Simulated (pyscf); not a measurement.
## Hydrogen abstraction: HB=O + H atom (H•) -> [B=O]• + hydrogen (H₂)

Gas phase, doublet surface, charge 0. Bonds broken: B1–H3. Bonds formed: H3–H4. Single points on ωB97X-D3(BJ)/def2-SVP structures (PySCF, gas phase).

Transition state (Å):

```xyz
4

B      0.2120     1.0668    -0.1925
O      1.2018     1.7524    -0.2047
H     -1.1695     0.2013    -0.1882
H     -1.9017    -0.2240    -0.1913
```

One imaginary mode, 532i cm⁻¹; descent along it reached the two sides named.

| bond | change | reactant side (Å) | saddle | product side |
|---|---|---|---|---|
| B1–H3 | breaks | 1.185 | 1.630 | 3.0 |
| H3–H4 | forms | 3.3 | 0.847 | 0.760 |

Electronic energies relative to the separated reactants (kJ/mol):

| level | barrier | reaction energy | reverse barrier |
|---|---|---|---|
| ωB97X-D3(BJ)/def2-TZVP | 59.3 | +44.3 | 15.0 |
| PBE/def2-TZVP | 38.1 | +33.8 | 4.3 |
| r²SCAN/def2-TZVP | 32.3 | +17.7 | 14.6 |
| B3LYP-D3(BJ)/def2-TZVP | 40.7 | +29.4 | 11.3 |
| PBE0-D3(BJ)/def2-TZVP | 48.3 | +37.3 | 11.0 |
| M06-2X/def2-TZVP | 51.0 | +23.4 | 27.6 |
| ωB97M-D3(BJ)/def2-TZVP | 60.0 | +42.9 | 17.1 |
| HF/def2-TZVP | 101.1 | +38.9 | 62.1 |

With ωB97M-D3(BJ)/def2-TZVP energies and thermal terms (ideal gas, 1 atm, RRHO with modes under 100 cm⁻¹ raised to 100, one conformer, R ln 2 for chiral ones without a mode under 150 cm⁻¹), in kJ/mol:

| T (K) | ΔH of reaction | ΔG of reaction |
|---|---|---|
| 298 | +45.1 | +40.1 |
| 600 | +44.6 | +35.1 |
| 900 | +42.6 | +30.7 |
| 1200 | +40.0 | +27.1 |

This is the saddle that the search found; another between the same sides may lie lower. The angle at the transferred H is 178°.
